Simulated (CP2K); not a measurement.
**PBE0/TZV2P-MOLOPT-PBE0-GTH (core potential) run of BH3 (SMILES B)**

Aim: the energy change on altering one bond length of BH3 at PBE0/TZV2P-MOLOPT-PBE0-GTH (core potential), from 2 runs. 

The calculation is run with CP2K 2026.2.

**1. Starting point**

BH3: 4 atoms, total charge 0, spin state singlet. SMILES: `B`. Geometry: relaxed at PBE0-D4/def2-TZVP.

Bond lengths: B1–H2 1.193 Å, B1–H3 1.193 Å, B1–H4 1.193 Å. Angles: H2–B1–H3 120.0°, H2–B1–H4 120.0°, H3–B1–H4 120.0°.

**2. A single-point energy at PBE0/TZV2P-MOLOPT-PBE0-GTH (core potential)**

qs.inp reads:

```
&GLOBAL
    PROJECT qs
    RUN_TYPE ENERGY
    PRINT_LEVEL MEDIUM
&END GLOBAL

&FORCE_EVAL
    METHOD Quickstep
    &DFT
        BASIS_SET_FILE_NAME BASIS_MOLOPT_UZH
        BASIS_SET_FILE_NAME BASIS_ADMM_UZH
        POTENTIAL_FILE_NAME POTENTIAL_UZH
        CHARGE 0
        MULTIPLICITY 1
        ! Quickstep
        &QS
            METHOD GPW
            EPS_DEFAULT 1.0E-10
        &END QS
        ! plane-wave cutoff in Ry
        &MGRID
            CUTOFF 400
            REL_CUTOFF 50
            NGRIDS 4
        &END MGRID
        &POISSON
            PERIODIC NONE
            POISSON_SOLVER WAVELET
        &END POISSON
        ! self-consistent field
        &SCF
            SCF_GUESS ATOMIC
            EPS_SCF 1.0E-06
            MAX_SCF 150
            ADDED_MOS 5
            &DIAGONALIZATION
                ALGORITHM STANDARD
            &END DIAGONALIZATION
            &MIXING
                METHOD DIRECT_P_MIXING
                ALPHA 0.4
            &END MIXING
        &END SCF
        ! functional
        &XC
            &XC_FUNCTIONAL
                &PBE
                    SCALE_X 0.75
                    SCALE_C 1.0
                &END PBE
            &END XC_FUNCTIONAL
            &HF
                FRACTION 0.25
                &SCREENING
                    EPS_SCHWARZ 1.0E-09
                    SCREEN_ON_INITIAL_P F
                &END SCREENING
                &INTERACTION_POTENTIAL
                    POTENTIAL_TYPE COULOMB
                &END INTERACTION_POTENTIAL
                &MEMORY
                    MAX_MEMORY 1050
                &END MEMORY
            &END HF
        &END XC
        &AUXILIARY_DENSITY_MATRIX_METHOD
            ADMM_TYPE ADMMS
            EXCH_CORRECTION_FUNC PBEX
        &END AUXILIARY_DENSITY_MATRIX_METHOD
        ! extra output
        &PRINT
            &MOMENTS
                PERIODIC F
                REFERENCE COM
                MAX_MOMENT 1
            &END MOMENTS
            &MO ON
                ENERGIES T
                OCCUPATION_NUMBERS T
                NDIGITS 6
                &EACH
                    QS_SCF 0
                &END EACH
                ADD_LAST NUMERIC
            &END MO
            &HIRSHFELD OFF
            &END HIRSHFELD
        &END PRINT
    &END DFT
    ! structure
    &SUBSYS
        ! box in angstrom
        &CELL
            ABC [angstrom] 11.9 11.9 11.9
            PERIODIC NONE
        &END CELL
        &COORD
            B      5.805000     6.148350     5.973950
            H      6.773300     6.545150     6.547850
            H      5.514900     4.991650     6.022050
            H      5.126700     6.908350     5.352150
        &END COORD
        &KIND B
            BASIS_SET ORB TZV2P-MOLOPT-PBE0-GTH-q3
            BASIS_SET AUX_FIT admm-tzp-q3
            POTENTIAL GTH-PBE0-q3
        &END KIND
        &KIND H
            BASIS_SET ORB TZV2P-MOLOPT-PBE0-GTH-q1
            BASIS_SET AUX_FIT admm-tzp-q1
            POTENTIAL GTH-PBE0-q1
        &END KIND
    &END SUBSYS
&END FORCE_EVAL
```

Run with:

```sh
$ OMP_NUM_THREADS=1 cp2k.psmp qs.inp > qs.out
```

Standard output:

```text
CP2K| version string:                                       CP2K version 2026.2
[...]
 GLOBAL| Method name                                                        CP2K
[...]
 GLOBAL| Run type                                                         ENERGY
[...]
 DFT| Spin restricted Kohn-Sham (RKS) calculation                            RKS
 DFT| Multiplicity                                                             1
[...]
 DFT| Charge                                                                   0
[...]
 FUNCTIONAL| PBE:
 QS| Method:                                                                 GPW
[...]
 QS| Density cutoff [a.u.]:                                                200.0
[...]
 QS| Relative density cutoff [a.u.]:                                        25.0
[...]
                             - Atoms:                                          4
[...]
                             - Spherical basis functions:                     71
[...]
 Number of electrons:                                                          6
[...]
     1 P_Mix/Diag. 0.40E+00    4.4     2.33987196        -3.9385577750 -3.94E+00
[...]
    14 DIIS/Diag.  0.59E-06    3.5     0.00000055        -4.5562544273 -3.96E-12
  *** SCF run converged in    14 steps ***
[...]
  Overlap energy of the core charge distribution:               0.00000196022613
  Self energy of the core charge distribution:                -10.55094286541513
  Core Hamiltonian energy:                                      3.44869545055678
  Hartree energy:                                               4.63532337706567
  Exchange-correlation energy:                                 -1.60184339274917
  Hartree-Fock Exchange energy:                                -0.48748895694798
  Total energy:                                                -4.55625442726369
[...]
                     Mulliken Population Analysis
 #  Atom  Element  Kind  Atomic population                           Net charge
       1     B        1          2.933725                              0.066275
       2     H        2          1.022093                             -0.022093
       3     H        2          1.022089                             -0.022089
       4     H        2          1.022093                             -0.022093
 # Total charge                              6.000000                  0.000000
[...]
  Dipole moment [Debye]
    X=  0.6484335E-04 Y= -0.1547265E-04 Z= -0.1565871E-03  Total=      0.0001702
 ENERGY| Total FORCE_EVAL ( QS ) energy [hartree]             -4.556254427263693
[...]
```

Run time: 53 s. Hardware: 1 thread of Arm Neoverse V2, shared host; peak memory 1.3 GiB.

**3. The distorted shape at the same level**

run.inp reads:

```
&FORCE_EVAL
 METHOD QS
 &DFT
  BASIS_SET_FILE_NAME BASIS_MOLOPT_UZH
  BASIS_SET_FILE_NAME BASIS_ADMM_UZH
  POTENTIAL_FILE_NAME POTENTIAL_UZH
  CHARGE 0
  MULTIPLICITY 1
  ! Quickstep
  &QS
   METHOD GPW
   EPS_DEFAULT 1.0E-10
  &END
  &MGRID
   CUTOFF 400
   REL_CUTOFF 50
   NGRIDS 4
  &END
  &POISSON
   PERIODIC NONE
   POISSON_SOLVER WAVELET
  &END
  &SCF
   SCF_GUESS ATOMIC
   EPS_SCF 1.0E-06
   MAX_SCF 150
   ADDED_MOS 10
   &DIAGONALIZATION
    ALGORITHM STANDARD
   &END
   &MIXING
    METHOD DIRECT_P_MIXING
    ALPHA 0.4
   &END
  &END
  ! exchange and correlation
  &XC
   &XC_FUNCTIONAL
    &PBE
     SCALE_X 0.75
     SCALE_C 1.0
    &END
   &END
   &HF
    FRACTION 0.25
    &SCREENING
     EPS_SCHWARZ 1.0E-09
     SCREEN_ON_INITIAL_P F
    &END
    &INTERACTION_POTENTIAL
     POTENTIAL_TYPE COULOMB
    &END
    &MEMORY
     MAX_MEMORY 1050
    &END
   &END
  &END
  &AUXILIARY_DENSITY_MATRIX_METHOD
   ADMM_TYPE ADMMS
   EXCH_CORRECTION_FUNC PBEX
  &END
  ! extra output
  &PRINT
   &MOMENTS
    PERIODIC F
    REFERENCE COM
    MAX_MOMENT 1
   &END
   &MO ON
    ENERGIES T
    OCCUPATION_NUMBERS T
    NDIGITS 6
    &EACH
     QS_SCF 0
    &END
    ADD_LAST NUMERIC
   &END
   &HIRSHFELD OFF
   &END
  &END
 &END
 &SUBSYS
  &CELL
   ABC [angstrom] 12.5 12.5 12.5
   PERIODIC NONE
  &END
  &COORD
   B      6.105000     6.737506     6.273950
   H      7.073300     7.134306     6.847850
   H      5.669860     5.002494     6.346098
   H      5.426700     7.497506     5.652150
  &END
  &KIND B
   BASIS_SET ORB TZV2P-MOLOPT-PBE0-GTH-q3
   BASIS_SET AUX_FIT admm-tzp-q3
   POTENTIAL GTH-PBE0-q3
  &END
  &KIND H
   BASIS_SET ORB TZV2P-MOLOPT-PBE0-GTH-q1
   BASIS_SET AUX_FIT admm-tzp-q1
   POTENTIAL GTH-PBE0-q1
  &END
 &END
&END

&GLOBAL
 PROJECT run
 RUN_TYPE ENERGY
 PRINT_LEVEL MEDIUM
&END
```

Run with:

```sh
$ OMP_NUM_THREADS=1 cp2k.psmp run.inp > run.out
```

Standard output:

```text
CP2K| version string:                                       CP2K version 2026.2
[...]
 GLOBAL| Method name                                                        CP2K
[...]
 GLOBAL| Run type                                                         ENERGY
[...]
 DFT| Spin restricted Kohn-Sham (RKS) calculation                            RKS
 DFT| Multiplicity                                                             1
[...]
 DFT| Charge                                                                   0
[...]
 FUNCTIONAL| PBE:
 QS| Method:                                                                 GPW
[...]
 QS| Density cutoff [a.u.]:                                                200.0
[...]
 QS| Relative density cutoff [a.u.]:                                        25.0
[...]
                             - Atoms:                                          4
[...]
                             - Spherical basis functions:                     71
[...]
 Number of electrons:                                                          6
[...]
     1 P_Mix/Diag. 0.40E+00    5.8     1.78020419        -3.9837962279 -3.98E+00
[...]
    15 DIIS/Diag.  0.26E-06    4.5     0.00000048        -4.4873829179 -1.43E-12
  *** SCF run converged in    15 steps ***
[...]
  Overlap energy of the core charge distribution:               0.00000130704764
  Self energy of the core charge distribution:                -10.55094286541513
  Core Hamiltonian energy:                                      3.17260302153122
  Hartree energy:                                               4.85948786648946
  Exchange-correlation energy:                                 -1.51283303176578
  Hartree-Fock Exchange energy:                                -0.45569921582372
  Total energy:                                                -4.48738291793632
[...]
                     Mulliken Population Analysis
 #  Atom  Element  Kind  Atomic population                           Net charge
       1     B        1          2.976953                              0.023047
       2     H        2          1.003001                             -0.003001
       3     H        2          1.017046                             -0.017046
       4     H        2          1.003000                             -0.003000
 # Total charge                              6.000000                  0.000000
[...]
  Dipole moment [Debye]
    X=  0.2138600E+00 Y=  0.8525874E+00 Z= -0.3555233E-01  Total=      0.8797188
 ENERGY| Total FORCE_EVAL ( QS ) energy [hartree]             -4.487382917936317
[...]
```

Run time: 73 s. Hardware: 1 thread of Arm Neoverse V2, shared host; peak memory 1.7 GiB.

**4. Outcome**

At PBE0/TZV2P-MOLOPT-PBE0-GTH (core potential):

| quantity | value |
| --- | --- |
| first shape: total energy | -4.55625 Eh |
| first shape: dipole moment | 0.00 D |
| first shape: HOMO energy | -9.93 eV |
| first shape: LUMO energy | -1.91 eV |
| first shape: HOMO–LUMO gap | 8.02 eV |
| distorted shape: total energy | -4.48738 Eh |
| distorted shape: dipole moment | 0.88 D |
| distorted shape: HOMO energy | -8.34 eV |
| distorted shape: LUMO energy | -2.22 eV |
| distorted shape: HOMO–LUMO gap | 6.11 eV |
| energy change with the B1–H3 bond stretched from 1.193 to 1.790 Å | 1.874 eV |

**Reading.** With the B1–H3 bond stretched from 1.193 to 1.790 Å the energy rises by 1.87 eV (43 kcal/mol).
